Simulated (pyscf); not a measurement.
Single points on ωB97X-D3(BJ)/def2-SVP structures (PySCF, gas phase).

Q: Estimate by transition-state theory the rate constant of F–CH(F)–O–Si(F)(F)–F + H• → F–CH•–O–Si(F)(F)–F + HF (doublet surface; C–F broken, F–H formed) at 1200 K, with ωB97M-D3(BJ)/def2-TZVP energies (ideal gas, 1 atm, RRHO with modes under 100 cm⁻¹ raised to 100, one conformer, R ln 2 for chiral ones without a mode under 150 cm⁻¹; no tunnelling).

A: The electronic barrier is 36.1 kcal/mol and the thermal terms add +26.6, so ΔG‡ = 62.8 kcal/mol. With k_BT/h = 2.50e+13 s⁻¹ and RT = 2.385 kcal/mol, and a volume of 1.64e-19 cm³ per molecule at 1 atm, k = 1.5e-17 cm³ molecule⁻¹ s⁻¹. Wigner's tunnelling factor for 1984i cm⁻¹ would be 1.24. A shift of 1 kcal/mol in the barrier changes k by a factor 1.5. This is the saddle that the search found; another between the same sides may lie lower. The angle at the transferred F is 178°.
